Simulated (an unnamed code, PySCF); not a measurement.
Wanted: the gas-phase enthalpy of formation of NC1CCCCC1 at 298 K. Reaction (SMILES): NC1CCCCC1 + 7 C (CH4) → 6 CC (C2H6) + CN (CH5N); bond separation energy.

Structures are relaxed separately at B3LYP-D3(BJ)/def2-TZVP in the unnamed code, one conformer each, not searched for the lowest. Valence correlation only, unless marked. UHF or UKS for open shells. Spin-orbit coupling is left out. No relativistic terms. CBS(X,Y): correlation extrapolated as X^-3; Hartree-Fock from the larger set. [CCSD(T)-MP2]/basis is that difference in the basis named. Thermal terms are rigid-rotor harmonic-oscillator values from B3LYP-D3(BJ) frequencies (PySCF) at 298.15 K and 1 atm. 1 Eh = 627.5095 kcal/mol. PBE is always shown; the other two functionals were drawn at random. The atomisation route leaves out scalar relativity and anharmonic zero-point terms, the atoms' spin-orbit terms, and in the frozen-core level the core correlation. Atomic data: G2/97 table in ASE.

Tabulated enthalpies of formation of the partners: C (CH4) -17.8 kcal/mol, ATcT 1.112; CC (C2H6) -20.0 kcal/mol, ATcT 1.112; CN (CH5N) -5.0 kcal/mol, ATcT 1.112. G2/97 and CRC values are older and not checked against later work.

| level | computed ΔH of the reaction (kcal/mol) | ΔHf by atomisation and measured atoms (kcal/mol) |
|---|---|---|
| PBE/def2-TZVPD (unnamed code) | 17.2 | -52.2 |
| r2SCAN-D4/def2-TZVPD (unnamed code + dftd4) | 22.5 | -22.4 |
| wB97X-V/def2-TZVPD (unnamed code) | 20.9 | -26.6 |
| RI-MP2/CBS(cc-pVTZ,cc-pVQZ)+[CCSD(T)-MP2]/cc-pVTZ (unnamed code) | 23.3 | -22.8 |

Q: Derive ΔHf from the reaction at each level, and compare how far the levels part by the two routes.

A: 
The partners sum to -0.4 kcal/mol (products minus other reactants), so ΔHf = (-0.4 - ΔH):
- PBE/def2-TZVPD: -17.6; errors +7.3 by the reaction, -27.3 by atomisation
- r2SCAN-D4/def2-TZVPD: -22.9; errors +2.0 by the reaction, +2.5 by atomisation
- wB97X-V/def2-TZVPD: -21.3; errors +3.6 by the reaction, -1.7 by atomisation
- RI-MP2/CBS(cc-pVTZ,cc-pVQZ)+[CCSD(T)-MP2]/cc-pVTZ: -23.7; errors +1.2 by the reaction, +2.1 by atomisation
All levels span 6.1 kcal/mol by the reaction and 29.8 by atomisation; without PBE they span 2.4 and 4.2. The errors are against the measured -24.9 kcal/mol (CRC Handbook).
